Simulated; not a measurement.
Input:

```yaml
crystal:
  periodic: [false, false, false]
  atoms:
    - { symbol: "N", position_ang: [-0.00915, 0.277064, -2.181826] }
    - { symbol: H, position_ang: [-0.020831, -0.621854, -2.729132] }
    - { symbol: H, position_ang: [0.410379, 0.098186, -1.000865] }
    - { symbol: H, position_ang: [-0.982709, 0.674778, -2.218899] }
    - { symbol: H, position_ang: [0.616029, 0.943404, -2.704301] }
    - { symbol: C, position_ang: [-0.091628, -1.526331, 1.010609] }
    - { symbol: S, position_ang: [0.997964, -0.137817, 0.501258] }
    - { symbol: C, position_ang: [0.116721, 1.223671, 1.364222] }
    - { symbol: H, position_ang: [-0.010229, -1.6703, 2.097149] }
    - { symbol: H, position_ang: [0.255034, -2.436009, 0.500533] }
    - { symbol: H, position_ang: [-1.139067, -1.322394, 0.74325] }
    - { symbol: H, position_ang: [0.205293, 1.08001, 2.450256] }
    - { symbol: H, position_ang: [0.598317, 2.171755, 1.086331] }
    - { symbol: H, position_ang: [-0.946124, 1.245738, 1.081314] }
total_charge: 1
basis:
  gaussian: { orbitals: STO-3G }
hamiltonian:
  xc: r2scan
md:
  timestep: 0.5
  n_steps: 212
  ensemble: nvt_langevin
  temperature: 700.0
  initial_velocities: maxwell_boltzmann
  seed: 883754
  friction: 0.05
```

Run as:

```bash
$ dft run input.yaml --threads 1 --pin off --max-ram 2048MiB --backend cpu --events-out ev --progress --plain --runs-dir out
```

Hardware: 1 thread of Arm Neoverse V1 (shared host).

**Question.** Roughly how long does this run take, and how much memory?

**Answer.** 13 min, with a peak of 0.11 GiB, for 213 ionic steps.
